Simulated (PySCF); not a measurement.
Species: C5H3Cl.
Structure used (PBE0-D3(BJ)/def2-SVP), in Å, numbered top down from 1:
```xyz
9
C5H3Cl angstrom
C      2.2896   -0.1129    0.4407
C      1.1696   -0.0523   -0.0184
C     -0.1633    0.0238   -0.5791
C     -1.3311   -0.7169    0.0685
C     -1.3051    0.5679    0.2134
Cl    -1.9588    1.9791    0.8501
H      3.2807   -0.1660    0.8519
H     -0.1682    0.1593   -1.6728
H     -1.7536   -1.7022    0.2369
```

Computed with EOM-IP-CCSD/aug-cc-pVDZ in PySCF, restricted Hartree–Fock reference, frozen core, non-relativistic, gas phase, PBE0-D3(BJ)/def2-SVP geometry.

Hartree–Fock orbital energies give these Koopmans values (eV): HOMO 10.05, HOMO-1 10.27, HOMO-2 10.64, HOMO-3 12.58, HOMO-4 13.68, HOMO-5 14.27, HOMO-6 15.93, HOMO-7 17.91.

Problem. What vertical ionisation energies does EOM-IP-CCSD give?

Solution. 
```json
{"leading hole (HF orbital)": "HOMO", "Koopmans (eV)": "10.05", "EOM-IP-CCSD (eV)": "9.80", "change (eV)": "-0.25", "one-hole share": "0.96"}
{"leading hole (HF orbital)": "HOMO-1", "Koopmans (eV)": "10.27", "EOM-IP-CCSD (eV)": "9.92", "change (eV)": "-0.35", "one-hole share": "0.96"}
{"leading hole (HF orbital)": "HOMO-2", "Koopmans (eV)": "10.64", "EOM-IP-CCSD (eV)": "10.47", "change (eV)": "-0.17", "one-hole share": "0.96"}
{"leading hole (HF orbital)": "HOMO-3", "Koopmans (eV)": "12.58", "EOM-IP-CCSD (eV)": "11.68", "change (eV)": "-0.90", "one-hole share": "0.95"}
{"leading hole (HF orbital)": "HOMO-4", "Koopmans (eV)": "13.68", "EOM-IP-CCSD (eV)": "12.73", "change (eV)": "-0.95", "one-hole share": "0.95"}
{"leading hole (HF orbital)": "HOMO-5", "Koopmans (eV)": "14.27", "EOM-IP-CCSD (eV)": "13.12", "change (eV)": "-1.15", "one-hole share": "0.94"}
{"leading hole (HF orbital)": "HOMO-6", "Koopmans (eV)": "15.93", "EOM-IP-CCSD (eV)": "14.41", "change (eV)": "-1.52", "one-hole share": "0.94"}
{"leading hole (HF orbital)": "HOMO-7", "Koopmans (eV)": "17.91", "EOM-IP-CCSD (eV)": "16.16", "change (eV)": "-1.75", "one-hole share": "0.93"}
```

Problem. Does the order of the lines follow the orbital energies?

Solution. Yes, no two lines change places. The corrections run from -1.75 to -0.17 eV, with a mean of -0.88 eV over the 8 lines; no line lies above its Koopmans value.

Problem. At what kinetic energies would He II light (40.81 eV) eject these electrons?

Solution. 31.01 eV (HOMO), 30.89 eV (HOMO-1), 30.34 eV (HOMO-2), 29.13 eV (HOMO-3), 28.08 eV (HOMO-4), 27.69 eV (HOMO-5), 26.40 eV (HOMO-6), 24.65 eV (HOMO-7).

Problem. What total energy has the lowest final state, and which wavelength reaches it?

Solution. E(CCSD) + ionisation energy = -651.27605 + 0.36026 = -650.91579 Eh, at the geometry of the initial state. The threshold wavelength is 1239.84 eV nm/9.80 eV = 126.5 nm.

Lines less than 0.15 eV apart could change places at a higher level. One root was sought for each valence orbital with −ε under 21 eV, eight at most, so deeper holes and satellites are missing; no vibrational structure.

The PySCF run behind this (9 atoms in its input) needed 7.4 min on one thread of Arm Neoverse V1, with a peak memory of 3 GiB. The host was shared with other jobs, which can slow a run.
